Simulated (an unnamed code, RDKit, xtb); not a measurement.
# [C5H8]+: a search for the lowest isomer, part 2 of 2

Only the formula [C5H8]+ is given (charge +1, odd number of electrons). Aim: find the structure of lowest free energy at 298.15 K, then its properties.

xtb, the unnamed code and PySCF; isolated molecules. The steps go on from the part before.

**11. c151b at CCSD(T)/def2-SVP**

input.yaml reads:

```yaml
crystal:
  periodic: [false, false, false]
  atoms:
    - {symbol: C, position_ang: [0.627500, 2.488334, 0.006595]}
    - {symbol: C, position_ang: [-0.358441, 1.754915, 0.665230]}
    - {symbol: C, position_ang: [-0.212739, 0.365215, 0.912072]}
    - {symbol: C, position_ang: [-1.164739, -0.444908, 1.571552]}
    - {symbol: C, position_ang: [-2.465645, -0.040306, 2.126250]}
    - {symbol: H, position_ang: [0.505486, 3.566195, -0.180308]}
    - {symbol: H, position_ang: [1.555599, 2.008762, -0.344677]}
    - {symbol: H, position_ang: [-1.269583, 2.275158, 0.998671]}
    - {symbol: H, position_ang: [0.711409, -0.124839, 0.564900]}
    - {symbol: H, position_ang: [-0.896824, -1.510502, 1.682682]}
    - {symbol: H, position_ang: [-3.265617, -0.678895, 1.677423]}
    - {symbol: H, position_ang: [-2.504105, -0.326560, 3.206001]}
    - {symbol: H, position_ang: [-2.729259, 1.024628, 2.012375]}
basis:
  gaussian:
    orbitals: def2-SVP
total_charge: 1
magnetization:
  spin_polarized: true
  initial_magnetization: 1
correlation:
  method: ccsd_t
  frozen_orbitals: {H: 0, C: 1}
scf:
  omitted_lower_state_checks: [cluster_reference]
```

Run with:

```bash
$ dft run input.yaml --threads 2 --pin off --max-ram 4350MiB --events-out events.jsonl --progress --plain --runs-dir runs
```

Standard output, cut to the lines that bear on the results:

```text
Warning: RAYON_NUM_THREADS=2 ignored (pool sized by the plan → 2); use --threads N
Functional definition: HF
  name "HF"
[...]
1147 factors; integrals over basis functions are off by at most 1.5e-3 eV
[...]
mean field -5266.93781673 eV, -193.5563947060 hartree, gradient 2.9e-6 eV, S^2 0.900229; 0 other end points of the search recorded, 0 dependent functions left out
5 core orbitals not correlated: weight in the atoms' cores, before any rotation towards them, 1.000 or more for the frozen orbitals, at most 0.000 for the correlated occupied ones
reference -5266.93781673 eV, -193.5563947060 hartree; 14, 13 occupied and 91, 92 virtual orbitals, 1147 factors
second order -17.03928582 eV of doubles, -0.00000000 eV of singles
cycle   1  -18.14766651 eV  change    -1.1e0 eV  update   1.1e-1
[...]
cycle  13  -18.84498247 eV  change   -4.8e-6 eV  update   1.4e-5
perturbative correction -0.67428138 eV, -0.0247793837 hartree
Total energy: -5286.45708058 eV, -194.2737144219 hartree
Checks for a lower state left out: cluster_reference
```

Run time: 44 s. Hardware: 2 threads of Arm Neoverse V1, shared host; peak memory 1.2 GiB.

**12. Putting it together**

Energies in kcal/mol from c151a; G adds the thermal terms to the CCSD(T)/def2-SVP + MP2/def2-TZVPP - MP2/def2-SVP energy. The columns left of the relaxed level are at the tight-binding geometries.

```tsv
label	SMILES	spin	GFN2-xTB	HF/STO-3G	r2SCAN-D4/def2-SVP	BLYP-D3(BJ)/def2-SVP	HF/def2-SVP	MP2/def2-SVP	CCSD(T)/def2-SVP + MP2/def2-TZVPP - MP2/def2-SVP	G	share at equilibrium	T1
c151a	[CH2+]/C=C/[CH]C	doublet	0.0	0.0	0.0	0.0	0.0	0.0	0.0	0.0	80.8 %	0.023
c269a	[CH]1[CH+]CCC1	doublet	-22.5	-17.8	-0.8	3.7	7.0	-1.6	-0.1	1.0	16.2 %	0.021
c151b	[CH2+]/C=C/[CH]C	doublet	3.3	2.4	3.6	1.7	2.2	2.1	1.8	2.0	2.9 %	0.023
c466a	[CH2][CH][CH][CH][CH3] ‡	doublet	2.7	3.3	3.7	3.3	4.1	4.2	3.7	3.6	0.2 %	0.024
```

‡ marks the bonded skeleton alone, with all bonds drawn single: no Lewis structure was assigned that passes a check against the bond lengths.

Lowest found: c151a, `[CH2+]/C=C/[CH]C`, a doublet of point group Cs. Bond lengths: C1–C2 1.395 Å, C2–C3 1.419 Å, C3–C4 1.408 Å, C4–C5 1.469 Å, C1–H6 1.101 Å, C1–H7 1.102 Å, C2–H8 1.103 Å, C3–H9 1.103 Å, C4–H10 1.105 Å, C5–H11 1.118 Å, C5–H12 1.118 Å, C5–H13 1.104 Å. Some angles: C1–C2–C3 122.3°, C2–C3–C4 122.2°, C3–C4–C5 125.1°, C1–C2–H8 119.0°, C3–C2–H8 118.6°, C2–C1–H6 121.1°, C2–C1–H7 121.1°, C2–C3–H9 119.0°, C4–C3–H9 118.8°, C3–C4–H10 117.4°.

```xyz
13

C     0.9243   -1.7041    2.3446
C    -0.0296   -1.3812    1.3791
C     0.3257   -0.9100    0.0890
C    -0.6392   -0.5851   -0.8837
C    -0.3427   -0.0938   -2.2357
H     0.6260   -2.0682    3.3395
H     2.0019   -1.6033    2.1368
H    -1.0988   -1.4949    1.6238
H     1.3937   -0.7939   -0.1618
H    -1.7024   -0.7100   -0.6080
H    -0.8279   -0.7626   -2.9895
H    -0.8706    0.8779   -2.4032
H     0.7338    0.0132   -2.4575
```

**13. Density, orbitals and dipole (PBE0/def2-TZVPD)**

input.yaml reads:

```yaml
basis:
  gaussian:
    orbitals: def2-TZVPD
crystal:
  periodic: [false, false, false]
  atoms:
    - {symbol: C, position_ang: [0.924285, -1.704118, 2.344570]}
    - {symbol: C, position_ang: [-0.029589, -1.381157, 1.379105]}
    - {symbol: C, position_ang: [0.325676, -0.909981, 0.088955]}
    - {symbol: C, position_ang: [-0.639247, -0.585133, -0.883709]}
    - {symbol: C, position_ang: [-0.342730, -0.093805, -2.235666]}
    - {symbol: H, position_ang: [0.625973, -2.068211, 3.339545]}
    - {symbol: H, position_ang: [2.001870, -1.603348, 2.136791]}
    - {symbol: H, position_ang: [-1.098804, -1.494936, 1.623797]}
    - {symbol: H, position_ang: [1.393667, -0.793901, -0.161839]}
    - {symbol: H, position_ang: [-1.702410, -0.709962, -0.607961]}
    - {symbol: H, position_ang: [-0.827880, -0.762634, -2.989493]}
    - {symbol: H, position_ang: [-0.870563, 0.877869, -2.403161]}
    - {symbol: H, position_ang: [0.733811, 0.013238, -2.457491]}
total_charge: 1
magnetization:
  spin_polarized: true
  initial_magnetization: 1
hamiltonian:
  xc: {name: PBE0}
output: {forces: true, orbitals: {seedname: orbitals}}
```

Run with:

```bash
$ dft run input.yaml --threads 2 --pin off --max-ram 4350MiB --events-out events.jsonl --progress --plain --runs-dir runs
```

Standard output, cut to the lines that bear on the results:

```text
Warning: RAYON_NUM_THREADS=2 ignored (pool sized by the plan → 2); use --threads N
Functional definition: PBE0
  name "PBE0"
[...]
1278 factors; their error is unknown
[...]
mean field -5301.57995540 eV, -194.8294698211 hartree, gradient 3.5e-5 eV, S^2 0.775584; 0 other end points of the search recorded, 0 dependent functions left out
[...]
reference -5301.57998875 eV, -194.8294710467 hartree; 19, 18 occupied and 238, 239 virtual orbitals, 1278 factors
[...]
Atom 8 at     1.393667    -0.793901    -0.161839 Å, force    -0.520926    -0.056487     0.121697 eV/Å
Atom 9 at    -1.702410    -0.709962    -0.607961 Å, force     0.520564     0.058921    -0.129230 eV/Å
Atom 10 at    -0.827880    -0.762634    -2.989493 Å, force     0.265149     0.267657     0.413987 eV/Å
Atom 11 at    -0.870563     0.877869    -2.403161 Å, force     0.284337    -0.456668     0.155335 eV/Å
Atom 12 at     0.733811     0.013238    -2.457491 Å, force    -0.529576    -0.062423     0.136701 eV/Å
Dipole moment:    -0.007911    -0.049873     0.137984 e Å
```

Wall time 14 s (2 threads of Arm Neoverse V1, shared host); peak memory 0.76 GiB.

**14. Frequencies after a tight-binding relaxation (GFN2-xTB)**

start.xyz reads:

```xyz
13
c151a
C      0.924285    -1.704118     2.344570
C     -0.029589    -1.381157     1.379105
C      0.325676    -0.909981     0.088955
C     -0.639247    -0.585133    -0.883709
C     -0.342730    -0.093805    -2.235666
H      0.625973    -2.068211     3.339545
H      2.001870    -1.603348     2.136791
H     -1.098804    -1.494936     1.623797
H      1.393667    -0.793901    -0.161839
H     -1.702410    -0.709962    -0.607961
H     -0.827880    -0.762634    -2.989493
H     -0.870563     0.877869    -2.403161
H      0.733811     0.013238    -2.457491
```

Run with:

```bash
$ xtb start.xyz --gfn 2 --ohess tight --chrg 1 --uhf 1
```

Standard output, cut to the lines that bear on the results:

```text
[...]
         ::                     SUMMARY                     ::
         :::::::::::::::::::::::::::::::::::::::::::::::::::::
         :: total energy             -14.239251628126 Eh    ::
         :: gradient norm              0.000318790894 Eh/a0 ::
         :: HOMO-LUMO gap              3.092957988061 eV    ::
         ::.................................................::
         :: SCC energy               -14.504877121539 Eh    ::
         :: -> isotropic ES            0.092420727893 Eh    ::
         :: -> anisotropic ES         -0.019688846304 Eh    ::
         :: -> anisotropic XC          0.017982266144 Eh    ::
         :: -> dispersion             -0.005241155001 Eh    ::
         :: repulsion energy           0.265625493413 Eh    ::
         :: add. restraining           0.000000000000 Eh    ::
         :: total charge               1.000000000000 e     ::
         :::::::::::::::::::::::::::::::::::::::::::::::::::::
[...]
          | TOTAL ENERGY              -14.239251628133 Eh   |
          | TOTAL ENTHALPY            -14.124531074066 Eh   |
          | TOTAL FREE ENERGY         -14.161511734627 Eh   |
          | GRADIENT NORM               0.000318897907 Eh/α |
[...]
```

**15. One electron fewer at the same geometry (PBE0/def2-TZVPD)**

Edit input.yaml of step 13 so:

```diff
@@ -1,4 +1 @@
-basis:
-  gaussian:
-    orbitals: def2-TZVPD
 crystal:
@@ -19,8 +16,7 @@
     - {symbol: H, position_ang: [0.733811, 0.013238, -2.457491]}
-total_charge: 1
-magnetization:
-  spin_polarized: true
-  initial_magnetization: 1
+basis:
+  gaussian:
+    orbitals: def2-TZVPD
+total_charge: 2
 hamiltonian:
-  xc: {name: PBE0}
-output: {forces: true, orbitals: {seedname: orbitals}}
+  xc: pbe0
```

Run with:

```bash
$ dft run input.yaml --threads 2 --pin off --max-ram 4350MiB --events-out events.jsonl --progress --plain --runs-dir runs
```

Standard output, cut to the lines that bear on the results:

```text
Warning: RAYON_NUM_THREADS=2 ignored (pool sized by the plan → 2); use --threads N
[... 2 set-up lines as earlier in the session ...]
[...]
1278 factors; their error is unknown
[...]
mean field -5286.78820985 eV, -194.2858831984 hartree, gradient 3.5e-5 eV, S^2 0.000000; 0 other end points of the search recorded, 0 dependent functions left out
reference -5286.78824255 eV, -194.2858843999 hartree; 18, 18 occupied and 239, 239 virtual orbitals, 1278 factors
Total energy: -5286.78824255 eV, -194.2858843999 hartree
```

It took 5.1 s on 2 threads of Arm Neoverse V1, shared host.

Difference from the parent: 14.79 eV. Only this spin of the product was run; a higher spin can lie lower.

**16. One electron more at the same geometry (PBE0/def2-TZVPD)**

Edit input.yaml of step 15 so:

```diff
@@ -1 +1,4 @@
+basis:
+  gaussian:
+    orbitals: def2-TZVPD
 crystal:
@@ -16,7 +19,5 @@
     - {symbol: H, position_ang: [0.733811, 0.013238, -2.457491]}
-basis:
-  gaussian:
-    orbitals: def2-TZVPD
-total_charge: 2
 hamiltonian:
-  xc: pbe0
+  xc: {name: PBE0}
+scf:
+  lower_state_search: "off"
```

Run with:

```bash
$ dft run input.yaml --threads 2 --pin off --max-ram 4350MiB --events-out events.jsonl --progress --plain --runs-dir runs
```

Standard output, cut to the lines that bear on the results:

```text
Warning: RAYON_NUM_THREADS=2 ignored (pool sized by the plan → 2); use --threads N
[... 2 set-up lines as earlier in the session ...]
[...]
1278 factors; their error is unknown
[...]
mean field -5309.54130114 eV, -195.1220438806 hartree, gradient 1.6e-6 eV, S^2 0.000000; 0 other end points of the search recorded, 0 dependent functions left out
reference -5309.54134029 eV, -195.1220453194 hartree; 19, 19 occupied and 238, 238 virtual orbitals, 1278 factors
Total energy: -5309.54134029 eV, -195.1220453194 hartree
Checks for a lower state left out: stability, starts, cluster_reference, orbital_swaps, neighbouring_geometries, increment
```

Run time: 3.3 s. Hardware: 2 threads of Arm Neoverse V1, shared host.

Parent less the species with the added electron: 7.96 eV.

**17. The quartet at the same geometry (PBE0/def2-TZVPD)**

Edit input.yaml of step 16 so:

```diff
@@ -1,4 +1 @@
-basis:
-  gaussian:
-    orbitals: def2-TZVPD
 crystal:
@@ -19,5 +16,10 @@
     - {symbol: H, position_ang: [0.733811, 0.013238, -2.457491]}
+basis:
+  gaussian:
+    orbitals: def2-TZVPD
+total_charge: 1
+magnetization:
+  spin_polarized: true
+  initial_magnetization: 3
 hamiltonian:
   xc: {name: PBE0}
-scf:
-  lower_state_search: "off"
```

Run with:

```bash
$ dft run input.yaml --threads 2 --pin off --max-ram 4350MiB --events-out events.jsonl --progress --plain --runs-dir runs
```

Standard output, cut to the lines that bear on the results:

```text
Warning: RAYON_NUM_THREADS=2 ignored (pool sized by the plan → 2); use --threads N
[... 2 set-up lines as earlier in the session ...]
[...]
1278 factors; their error is unknown
[...]
mean field -5297.12276505 eV, -194.6656710969 hartree, gradient 5.5e-5 eV, S^2 3.761196; 0 other end points of the search recorded, 0 dependent functions left out
reference -5297.12279964 eV, -194.6656723681 hartree; 20, 17 occupied and 237, 240 virtual orbitals, 1278 factors
Total energy: -5297.12279964 eV, -194.6656723681 hartree
```

Run time: 11 s. Hardware: 2 threads of Arm Neoverse V1, shared host; peak memory 0.75 GiB.

It lies 4.46 eV above the doublet.

**18. Outcome**

This closing draws on all 2 parts.

```
                                                       quantity                                                                     value
                                         lowest structure found                                             [CH2+]/C=C/[CH]C, doublet, Cs
                                                  next finalist                         [CH]1[CH+]CCC1, doublet, 1.0 kcal/mol higher in G
                      share at equilibrium, among the finalists                                                                    80.8 %
                                                         funnel  99 starts, 67 minima at GFN2-xTB, 16 screening runs, 6 relaxed, 4 ranked
harmonic wavenumbers, lowest and highest (BLYP-D3(BJ)/def2-SVP)                                                         124 and 3184 cm⁻¹
                            rotational constants, same geometry                                             0.9226, 0.07117, 0.06688 cm⁻¹
           HOMO energy (highest over α and β) (PBE0/def2-TZVPD)                                                                 -12.82 eV
            LUMO energy (lowest over α and β) (PBE0/def2-TZVPD)                                                                  -9.82 eV
   vertical ionisation energy (to the singlet ion of charge +2)                                                                  14.79 eV
                 vertical recombination energy (electron added)                                                                   7.96 eV
                                  vertical quartet less doublet                                                                  +4.46 eV
```

**Reading.** The search ends on `[CH2+]/C=C/[CH]C`. Its margin of 1.0 kcal/mol is inside the likely error of CCSD(T)/def2-SVP + MP2/def2-TZVPP - MP2/def2-SVP with harmonic terms (about 1.5 kcal/mol), so the order of the first two is not settled. The thermal terms turn the order: in electronic energy alone `[CH]1[CH+]CCC1` is lowest. BLYP-D3(BJ)/def2-SVP and HF/def2-SVP already put its bonding pattern lowest among the structures in one piece; GFN2-xTB, HF/STO-3G, r2SCAN-D4/def2-SVP and MP2/def2-SVP favour the doublet [CH]1[CH+]CCC1. 10 minima inside the window were never screened. The search is not exhaustive (a finite list of starts, one conformer a finalist), so a lower isomer can't be ruled out. Patterns outside the rules of the enumeration were met only by chance.
